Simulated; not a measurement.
Spin states of hydrogen sulfide, started from a rough parent molecule geometry. Each multiplicity (1, 3) was relaxed separately from this start (or a copy with other small noise):

```xyz
3

S     -0.0343     0.6136    -0.0060
H     -0.9161    -0.3308     0.0124
H      0.9504    -0.2828    -0.0064
```

Charge 0. Energies are electronic, without zero-point terms. Runs at multiplicity 5 are not shown (unconverged, doubtful or too high), so this orders the listed states alone. The multiplicity alone is fixed; the spatial state is the one that the search reached.

Results with PBE/cc-pVDZ (unrestricted):

| state | ΔE (kcal/mol) | <S²> | point group | bonding | Hessian |
|---|---|---|---|---|---|
| singlet | 0.0 | 0.00 | C2v | same bonds | minimum |
| triplet | 92.1 | 2.00 | Cs | complex of HS + H (closest contact S···H 2.8 Å), [H].[SH] | minimum of the loosely bound pieces |

- singlet: Bond lengths (Å): S1–H2 1.366, S1–H3 1.366; angles (°): H2–S1–H3 91.5.
- triplet: Bond lengths (Å): S1–H2 1.372; closest contact between the pieces: S1···H3 2.78.

triplet: Which piece holds the spin is not read from the run.
triplet: Distances between the pieces and their soft modes are only loosely converged.
